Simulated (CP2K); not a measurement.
# C2H3FO2 (SMILES O=COCF): levels of theory compared

Wanted: a comparison of 3 runs (PDG, PM3, PM6) of C2H3FO2. 

Program for the calculation: CP2K 2026.2.

3 further runs of the same task are left out: 1 that didn't finish, 2 set aside as unsound or not needed.

## 1. Starting point

C2H3FO2: 8 atoms, total charge 0, spin state singlet. SMILES: `O=COCF`. Geometry: relaxed at PBE0-D4/def2-TZVP. This is one conformer, not always the lowest.

Bond lengths: O1–C2 1.196 Å, C2–O3 1.334 Å, O3–C4 1.414 Å, C4–F5 1.349 Å, C2–H6 1.098 Å, C4–H7 1.092 Å, C4–H8 1.092 Å. Angles: O1–C2–O3 125.2°, C2–O3–C4 115.0°, O3–C4–F5 105.8°, O1–C2–H6 125.4°, O3–C2–H6 109.4°, O3–C4–H7 110.1°, O3–C4–H8 110.1°, F5–C4–H7 109.7°, F5–C4–H8 109.7°, H7–C4–H8 111.4°.

## 2. Energy and gradient at PDG (run 1)

File calc.inp:

```
&FORCE_EVAL
    METHOD QUICKSTEP
    &DFT
        CHARGE 0
        MULTIPLICITY 1
        # Quickstep
        &QS
            METHOD PDG
            EPS_DEFAULT 1.0E-10
            &SE
                &COULOMB
                    CUTOFF [angstrom] 50
                    RC_RANGE [angstrom] 0
                &END COULOMB
                &EXCHANGE
                    CUTOFF [angstrom] 50
                    RC_RANGE [angstrom] 0
                &END EXCHANGE
            &END SE
        &END QS
        &POISSON
            PERIODIC NONE
            POISSON_SOLVER ANALYTIC
        &END POISSON
        # self-consistent field
        &SCF
            SCF_GUESS ATOMIC
            EPS_SCF 1.0E-06
            MAX_SCF 150
            ADDED_MOS 2
            &DIAGONALIZATION
                ALGORITHM STANDARD
            &END DIAGONALIZATION
            &MIXING
                METHOD DIRECT_P_MIXING
                ALPHA 0.4
            &END MIXING
        &END SCF
        # extra output
        &PRINT
            &MOMENTS
                PERIODIC F
                REFERENCE COM
                MAX_MOMENT 1
            &END MOMENTS
            &MO ON
                ENERGIES T
                OCCUPATION_NUMBERS T
                NDIGITS 6
                &EACH
                    QS_SCF 0
                &END EACH
                ADD_LAST NUMERIC
            &END MO
            &HIRSHFELD OFF
            &END HIRSHFELD
        &END PRINT
    &END DFT
    &SUBSYS
        &CELL
            ABC [angstrom] 9.7 10.3 11.9
            PERIODIC NONE
        &END CELL
        &COORD
            O      5.611450     4.265800     7.653850
            C      5.425750     5.386600     7.281150
            O      5.008550     5.731900     6.062450
            C      4.783950     4.651300     5.178150
            F      4.391250     5.206200     4.012850
            H      5.571650     6.291100     7.887150
            H      5.709950     4.092300     5.026650
            H      3.990050     4.008900     5.565750
        &END COORD
    &END SUBSYS
    &PRINT
        &FORCES ON
        &END FORCES
    &END PRINT
&END FORCE_EVAL
&GLOBAL
    PROJECT calc
    RUN_TYPE ENERGY_FORCE
    PRINT_LEVEL MEDIUM
&END GLOBAL
```

Run with:

```console
$ OMP_NUM_THREADS=1 cp2k.psmp calc.inp > calc.out
```

The log of the run:

```text
CP2K| version string:                                       CP2K version 2026.2
[...]
 GLOBAL| Method name                                                        CP2K
[...]
 GLOBAL| Run type                                                   ENERGY_FORCE
[...]
                             - Atoms:                                          8
[...]
                             - Spherical basis functions:                     23
[...]
 Number of electrons:                                                         30
[...]
     1 P_Mix/Diag. 0.40E+00    0.0     0.71370938       -42.0482171304 -4.20E+01
[...]
    17 DIIS/Diag.  0.22E-06    0.0     0.00000083       -48.6702122852 -9.81E-12
  *** SCF run converged in    17 steps ***
  Core-core repulsion energy [eV]:                           2299.80907469906606
  Core Hamiltonian energy [eV]:                             -2186.05967750161290
  Two-electron integral energy [eV]:                        -2876.26645213756274
  Electronic energy [eV]:                                   -3624.19290357039472
  Total energy [eV]:                                        -1324.38382887132843
  Atomic reference energy [eV]:                              1320.63649133660601
  Heat of formation [kcal/mol]:                               -86.41566330843344
[...]
 SE_DIPOLE| Moment [Debye]         -0.12026373      -0.64630105      -0.53435426
 SE_DIPOLE| Derivative [a.u.]       0.00000000       0.00000000       0.00000000
 ENERGY| Total FORCE_EVAL ( QS ) energy [hartree]            -48.670212285152203
 FORCES| Atomic forces [hartree/bohr]
 FORCES|   Atom     x               y               z               |f|
 FORCES|      1  3.87099100E-03 -4.04171152E-02  4.96719623E-03   4.09047773E-02
 FORCES|      2  5.22156123E-03  4.23189297E-02  2.33988967E-02   4.86381011E-02
 FORCES|      3 -5.81791843E-03  5.06489515E-03 -1.71736390E-02   1.88264498E-02
 FORCES|      4  1.34622517E-02 -2.66679433E-02  3.93794607E-02   4.94282647E-02
 FORCES|      5 -1.59198544E-02  3.22684991E-02 -4.58070654E-02   5.82493351E-02
 FORCES|      6 -3.00698633E-04  8.14003673E-03  5.86029269E-04   8.16664239E-03
 FORCES|      7  7.29727184E-03 -1.00928609E-02 -5.20168403E-03   1.34971677E-02
 FORCES|      8 -7.81360431E-03 -1.06144413E-02 -1.49194472E-04   1.31810863E-02
 FORCES| Sum    -1.11022302E-16  7.77156117E-16  1.05471187E-15
 FORCES| Total atomic force                                       1.31480596E-15
[...]
```

Run time: 0.46 s. Hardware: 1 thread of Arm Neoverse N1, shared host; peak memory 0.14 GiB.

## 3. Energy and gradient at PM3 (run 2)

File qs.inp:

```
&FORCE_EVAL
  METHOD QS
  &DFT
    &QS
      METHOD PM3
      EPS_DEFAULT 1.0E-10
      &SE
        &COULOMB
          CUTOFF [angstrom] 50
          RC_RANGE [angstrom] 0
        &END COULOMB
        &EXCHANGE
          CUTOFF [angstrom] 50
          RC_RANGE [angstrom] 0
        &END EXCHANGE
      &END SE
    &END QS
    &POISSON
      PERIODIC NONE
      POISSON_SOLVER ANALYTIC
    &END POISSON
    # SCF settings
    &SCF
      SCF_GUESS ATOMIC
      EPS_SCF 1.0E-06
      MAX_SCF 80
      ADDED_MOS 2
      &DIAGONALIZATION
        ALGORITHM STANDARD
      &END DIAGONALIZATION
      &MIXING
        METHOD DIRECT_P_MIXING
        ALPHA 0.4
      &END MIXING
    &END SCF
    &PRINT
      &MOMENTS
        PERIODIC F
        REFERENCE COM
        MAX_MOMENT 1
      &END MOMENTS
      &MO ON
        ENERGIES T
        OCCUPATION_NUMBERS T
        NDIGITS 6
        &EACH
          QS_SCF 0
        &END EACH
        ADD_LAST NUMERIC
      &END MO
      &HIRSHFELD OFF
      &END HIRSHFELD
    &END PRINT
  &END DFT
  &SUBSYS
    &CELL
      ABC 13.7 14.3 15.9
      PERIODIC NONE
    &END CELL
    &COORD
      O      0.561400    -0.695600     1.563400
      C      0.375700     0.425200     1.190700
      O     -0.041500     0.770500    -0.028000
      C     -0.266100    -0.310100    -0.912300
      F     -0.658800     0.244800    -2.077600
      H      0.521600     1.329700     1.796700
      H      0.659900    -0.869100    -1.063800
      H     -1.060000    -0.952500    -0.524700
    &END COORD
    &TOPOLOGY
      &CENTER_COORDINATES
      &END CENTER_COORDINATES
    &END TOPOLOGY
  &END SUBSYS
  # extra output
  &PRINT
    &FORCES ON
    &END FORCES
  &END PRINT
&END FORCE_EVAL

&GLOBAL
  PROJECT qs
  RUN_TYPE ENERGY_FORCE
  PRINT_LEVEL MEDIUM
&END GLOBAL
```

Run with:

```console
$ OMP_NUM_THREADS=1 cp2k.psmp -i qs.inp -o qs.out
```

The log of the run:

```text
CP2K| version string:                                       CP2K version 2026.2
[...]
 GLOBAL| Method name                                                        CP2K
[...]
 GLOBAL| Run type                                                   ENERGY_FORCE
[...]
                             - Atoms:                                          8
[...]
                             - Spherical basis functions:                     23
[...]
 Number of electrons:                                                         30
[...]
     1 P_Mix/Diag. 0.40E+00    0.0     0.72301690       -41.6700926871 -4.17E+01
[...]
    17 DIIS/Diag.  0.20E-06    0.0     0.00000075       -48.1846564766 -8.60E-12
  *** SCF run converged in    17 steps ***
  Core-core repulsion energy [eV]:                           2299.75610703531720
  Core Hamiltonian energy [eV]:                             -2169.30235755261947
  Two-electron integral energy [eV]:                        -2883.24986572767466
  Electronic energy [eV]:                                   -3610.92729041645725
  Total energy [eV]:                                        -1311.17118338113937
  Atomic reference energy [eV]:                              1305.46502333660578
  Heat of formation [kcal/mol]:                              -131.58718706906561
[...]
 SE_DIPOLE| Moment [Debye]         -0.10960941      -0.62797863      -0.49563777
 SE_DIPOLE| Derivative [a.u.]       0.00000000       0.00000000       0.00000000
 ENERGY| Total FORCE_EVAL ( QS ) energy [hartree]            -48.184656476603671
 FORCES| Atomic forces [hartree/bohr]
 FORCES|   Atom     x               y               z               |f|
 FORCES|      1  1.75907000E-03 -2.85886911E-02  4.77538844E-04   2.86467386E-02
 FORCES|      2  8.22578875E-03  3.61119734E-02  3.15323799E-02   4.86418462E-02
 FORCES|      3 -8.26436074E-03 -4.57880930E-04 -2.58072663E-02   2.71021089E-02
 FORCES|      4 -3.95250759E-03 -7.30015829E-03 -1.31075157E-02   1.55152053E-02
 FORCES|      5  3.91536362E-03  6.40342357E-03  1.33878627E-02   1.53482498E-02
 FORCES|      6 -7.19758548E-04  2.28201632E-03 -1.74259461E-03   2.96011602E-03
 FORCES|      7  4.82620075E-03 -4.04376140E-03 -4.13499744E-03   7.53275672E-03
 FORCES|      8 -5.78979625E-03 -4.40692154E-03 -6.05407376E-04   7.30131606E-03
 FORCES| Sum     1.94289029E-16  1.11022302E-16  1.68441650E-15
 FORCES| Total atomic force                                       1.69921544E-15
[...]
```

Run time: 0.45 s. Hardware: 1 thread of Arm Neoverse N1, shared host; peak memory 0.14 GiB.

## 4. Energy and forces at PM6 (run 3)

File mol.inp:

```
&GLOBAL
    PROJECT mol
    RUN_TYPE ENERGY_FORCE
    PRINT_LEVEL MEDIUM
&END GLOBAL

&FORCE_EVAL
    METHOD QS
    &DFT
        CHARGE 0
        MULTIPLICITY 1
        &QS
            METHOD PM6
            EPS_DEFAULT 1.0E-14
            &SE
                &COULOMB
                    CUTOFF [angstrom] 50
                    RC_RANGE [angstrom] 0
                &END COULOMB
                &EXCHANGE
                    CUTOFF [angstrom] 50
                    RC_RANGE [angstrom] 0
                &END EXCHANGE
            &END SE
        &END QS
        ! no periodic images
        &POISSON
            PERIODIC NONE
            POISSON_SOLVER ANALYTIC
        &END POISSON
        ! SCF settings
        &SCF
            SCF_GUESS ATOMIC
            EPS_SCF 1.0E-07
            MAX_SCF 80
            ADDED_MOS 2
            &DIAGONALIZATION
                ALGORITHM STANDARD
            &END DIAGONALIZATION
            &MIXING
                METHOD DIRECT_P_MIXING
                ALPHA 0.4
            &END MIXING
        &END SCF
        ! extra output
        &PRINT
            &MOMENTS
                PERIODIC F
                REFERENCE COM
                MAX_MOMENT 1
            &END MOMENTS
            &MO ON
                ENERGIES T
                OCCUPATION_NUMBERS T
                NDIGITS 6
                &EACH
                    QS_SCF 0
                &END EACH
                ADD_LAST NUMERIC
            &END MO
            &HIRSHFELD OFF
            &END HIRSHFELD
        &END PRINT
    &END DFT
    &SUBSYS
        ! box in angstrom
        &CELL
            ABC [angstrom] 17.7 18.3 19.9
            PERIODIC NONE
        &END CELL
        &COORD
            UNIT bohr
            O      1.0608922    -1.3144935     2.9543978
            C      0.7099701     0.8035115     2.2500969
            O     -0.0784236     1.4560340    -0.0529123
            C     -0.5028561    -0.5860041    -1.7239971
            F     -1.2449516     0.4626050    -3.9260950
            H      0.9856811     2.5127688     3.3952709
            H      1.2470303    -1.6423610    -2.0102907
            H     -2.0031097    -1.7999641    -0.9915393
        &END COORD
        &TOPOLOGY
            &CENTER_COORDINATES
            &END CENTER_COORDINATES
        &END TOPOLOGY
    &END SUBSYS
    &PRINT
        &FORCES ON
        &END FORCES
    &END PRINT
&END FORCE_EVAL
```

Run with:

```console
$ OMP_NUM_THREADS=1 cp2k.psmp -i mol.inp -o mol.out
```

The log of the run:

```text
CP2K| version string:                                       CP2K version 2026.2
[...]
 GLOBAL| Method name                                                        CP2K
[...]
 GLOBAL| Run type                                                   ENERGY_FORCE
[...]
                             - Atoms:                                          8
[...]
                             - Spherical basis functions:                     23
[...]
 Number of electrons:                                                         30
[...]
     1 P_Mix/Diag. 0.40E+00    0.0     0.68742957       -43.0065205779 -4.30E+01
[...]
    20 DIIS/Diag.  0.90E-07    0.0     0.00000007       -49.2342150635 -1.14E-13
  *** SCF run converged in    20 steps ***
  Core-core repulsion energy [eV]:                           2286.20792005257908
  Core Hamiltonian energy [eV]:                             -2229.23989509656303
  Two-electron integral energy [eV]:                        -2793.39829984991684
  Electronic energy [eV]:                                   -3625.93904502152100
  Total energy [eV]:                                        -1339.73112496894214
  Atomic reference energy [eV]:                              1334.13969833660576
  Heat of formation [kcal/mol]:                              -128.94137151954618
[...]
 SE_DIPOLE| Moment [Debye]         -0.02095875      -0.53222356      -0.21010630
 SE_DIPOLE| Derivative [a.u.]       0.00000000       0.00000000       0.00000000
 ENERGY| Total FORCE_EVAL ( QS ) energy [hartree]            -49.234215063492620
 FORCES| Atomic forces [hartree/bohr]
 FORCES|   Atom     x               y               z               |f|
 FORCES|      1  2.06319191E-03 -2.53004029E-02  1.86589217E-03   2.54528721E-02
 FORCES|      2  1.11525167E-02  2.09455624E-02  3.77377906E-02   4.45784259E-02
 FORCES|      3 -7.28919807E-03  2.46449862E-02 -1.80788972E-02   3.14221940E-02
 FORCES|      4 -4.94257959E-03 -2.71025534E-02 -1.94254656E-02   3.37094379E-02
 FORCES|      5  5.89485849E-04  9.09871093E-03  3.14833871E-03   9.64603912E-03
 FORCES|      6 -1.50500118E-03  4.49569369E-03 -3.73368472E-03   6.03462442E-03
 FORCES|      7  8.58656356E-03 -3.05064231E-03 -3.50714953E-03   9.76399458E-03
 FORCES|      8 -8.65497921E-03 -3.73135464E-03  1.99317557E-03   9.63350515E-03
 FORCES| Sum    -1.11022302E-16 -5.55111512E-16 -3.88578059E-16
 FORCES| Total atomic force                                       6.86635020E-16
[...]
```

It took 0.47 s on 1 thread of Arm Neoverse N1, shared host; peak memory 0.14 GiB.

## 5. All runs side by side

```csv
run,level,iteration cap,cell,energy (Eh),dipole moment (D),HOMO energy (eV),LUMO energy (eV),wall time
1,PDG,150,"(9.7, 10.3, 11.9)",-48.670212,0.85,-11.81,0.76,0.46 s
2,PM3,80,"(13.7, 14.3, 15.9)",-48.184656,0.81,-11.74,0.79,0.45 s
3,PM6,80,"(17.7, 18.3, 19.9)",-49.234215,0.57,-11.68,0.09,0.47 s
```

## 6. Results

```
                                        quantity            value
                             run 3: total energy     -49.23422 Eh
                            run 3: dipole moment           0.57 D
                              run 3: HOMO energy        -11.68 eV
                              run 3: LUMO energy          0.09 eV
                            run 3: HOMO–LUMO gap         11.76 eV
run 3: heat of formation at this unrelaxed shape  -128.9 kcal/mol
                 run 3: largest force on an atom       2.292 eV/Å
```

The dipole moment (its size) runs from 0.57 D (PM6) to 0.85 D (PDG). Force-field and semi-empirical energies have zeros of their own, so their totals don't compare. All runs together took 1.4 s, the longest 0.47 s.
